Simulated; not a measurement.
Two isomers of C3H5NS: A = `CC1=C(N)S1`, B = `CC1(S)C=N1`.

Isolated molecules relaxed with PBE0-D4/def2-TZVP; ΔE leaves out vibrations. CBS: MP2 limit from def2 TZ/QZ plus the TZ coupled-cluster correction, frozen cores. DFT in def2-TZVPP. B3LYP here is the variant with VWN-RPA as its local correlation; programs differ in this. One conformer a species, not always the lowest.

**Question.** Which is lower in electronic energy at CCSD(T)/CBS, and by how much? (Best estimate.)

**Answer.** The program gave: B, by 11.2 kJ/mol.

**Question.** Give E(B) − E(A) in kJ/mol with HF/def2-TZVPP, CCSD/def2-TZVPP, PBE-D4, r2SCAN-D4, B3LYP, B2PLYP, MP2/def2-TZVPP. (Estimate.)

**Answer.** The calculation gave: HF/def2-TZVPP -13.1, CCSD/def2-TZVPP -18.9, PBE-D4 4.2, r2SCAN-D4 -2.1, B3LYP 4.2, B2PLYP -2.8, MP2/def2-TZVPP -10.4. The order is the other way round with PBE-D4, B3LYP.

Largest T1 diagnostic: 0.012.

Wall times of runs on species here: CCSD(T)/def2-TZVPP single point (2 runs), 74 s to 1.7 min each. They ran on 4 threads of Arm Neoverse V1 or Arm Neoverse V2. Shared hosts; development build.
